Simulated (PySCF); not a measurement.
# PF3 (SMILES FP(F)F): levels of theory compared

We compute a comparison of 3 runs (PBE/STO-6G, SVWN5/STO-6G, CCSDTQ/STO-6G) of PF3. 

The calculation is run with PySCF 2.14.0.

22 further runs of the same task are left out: 12 that didn't finish, 10 set aside as unsound or not needed.

### 1 The structure to begin with

The species is PF3 (4 atoms), meant as a singlet with charge 0. SMILES: `FP(F)F`. Geometry: relaxed at PBE0-D4/def2-TZVP.

Bond lengths: F1–P2 1.572 Å, P2–F3 1.572 Å, P2–F4 1.572 Å. Angles: F1–P2–F3 97.6°, F1–P2–F4 97.6°, F3–P2–F4 97.6°.

### 2 The energy at PBE/STO-6G (run 1)

File calc.py:

```python
from pyscf import gto, dft

molecule = gto.M(
    atom='''
F      1.576787    -1.253266     1.652565
P     -0.562194     0.594508     0.741340
F     -2.006700    -1.316194    -1.014594
F      0.992106     1.975142    -1.379500
''',
    verbose=3,
    spin=0,
    unit='bohr',
    max_memory=1860,
    charge=0,
    basis='sto-6g',
)

mf = dft.RKS(molecule, xc='pbe')
mf.conv_tol = 1e-10
mf.grids.level = 5
mf.kernel()
if not mf.converged:
    mf = mf.newton().run(mf.mo_coeff, mf.mo_occ)

energy = mf.e_tot
print('E = %.10f Eh' % energy)
```

Command:

```
$ OMP_NUM_THREADS=1 python calc.py
```

Output:

```text
converged SCF energy = -637.626761515771
E = -637.6267615158 Eh
```

It took 7.8 s on 1 thread of Arm Neoverse V1, shared host; peak memory 0.22 GiB.

### 3 The energy at SVWN5/STO-6G (run 2)

File input.py:

```python
# FP(F)F
from pyscf import gto, dft

system = gto.Mole()
system.atom = 'F 0.834400 -0.663200 0.874500; P -0.297500 0.314600 0.392300; F -1.061900 -0.696500 -0.536900; F 0.525000 1.045200 -0.730000'
system.verbose = 3
system.charge = 0
system.basis = 'sto-6g'
system.max_memory = 1860
system.spin = 0
system.build()

myscf = dft.RKS(system, xc='svwn')
myscf.grids.level = 5
myscf.conv_tol = 1e-10
myscf.kernel()
if not myscf.converged:
    myscf = myscf.newton().run(myscf.mo_coeff, myscf.mo_occ)

e_final = myscf.e_tot
print('Final energy', e_final)
```

Command:

```
$ OMP_NUM_THREADS=1 python input.py
```

Output:

```text
converged SCF energy = -634.818540145713
Final energy -634.8185401457133
```

It took 3.6 s on 1 thread of Arm Neoverse V1, shared host; peak memory 0.15 GiB.

### 4 The energy at CCSDTQ/STO-6G (run 3)

File job.py:

```python
from pyscf import gto, scf, cc

system = gto.M(
    atom='''
F    0.834400  -0.663200   0.874500
P   -0.297500   0.314600   0.392300
F   -1.061900  -0.696500  -0.536900
F    0.525000   1.045200  -0.730000
''',
    basis='sto-6g',
    max_memory=1860,
    verbose=4,
)

mf = scf.RHF(system)
mf.conv_tol = 1e-10
mf.kernel()
if not mf.converged:
    mf = mf.newton().run(mf.mo_coeff, mf.mo_occ)

mycc = cc.CCSDTQ(mf, frozen=8)
mycc.kernel()
etot = mycc.e_tot
print(f'total energy: {etot:.8f} hartree')
```

Command:

```
$ OMP_NUM_THREADS=1 python job.py
```

Output:

```text
PySCF version 2.14.0

[... 54 lines left out ...]
converged SCF energy = -636.42396990148
[... 22 lines left out ...]
Init t2, MP2 energy = -636.499090530760  E_corr(MP2) -0.075120629280
[... 16 lines left out ...]
RCCSDTQ converged
[... 3 lines left out ...]
total energy: -636.52332655 hartree
```

It took 31 s on 1 thread of Arm Neoverse V1, shared host; peak memory 0.16 GiB.

### 5 Overview of the runs

| run | level | integration grid | frozen core orbitals | energy (Eh) | dipole moment (D) of the reference | HOMO energy (eV) | LUMO energy (eV) | wall time |
| --- | --- | --- | --- | --- | --- | --- | --- | --- |
| 1 | PBE/STO-6G | 5 | – | -637.626762 | 0.55 | -2.16 | 5.69 | 7.8 s |
| 2 | SVWN5/STO-6G | 5 | – | -634.818540 | 0.49 | -2.14 | 5.55 | 3.6 s |
| 3 | CCSDTQ/STO-6G | – | 8 | -636.523327 | 1.35 | -8.57 | 11.57 | 31 s |

### 6 Summary of results

| quantity | value |
| --- | --- |
| run 3: total energy | -636.52333 Eh |
| run 3: dipole moment (Hartree–Fock density) | 1.35 D |
| run 3: HOMO energy (Hartree–Fock orbitals) | -8.57 eV |
| run 3: LUMO energy (Hartree–Fock orbitals) | 11.57 eV |
| run 3: HOMO–LUMO gap (Hartree–Fock orbitals) | 20.14 eV |
| run 3: correlation energy (8 core orbitals frozen) | -99.4 mEh |
| run 3: T1 diagnostic | 0.011 |

What this shows: Totals of different functionals can't be ranked against each other. In runs 1, 2, 3 the basis is minimal, so the values are rough. All runs together took 43 s, the longest 31 s.
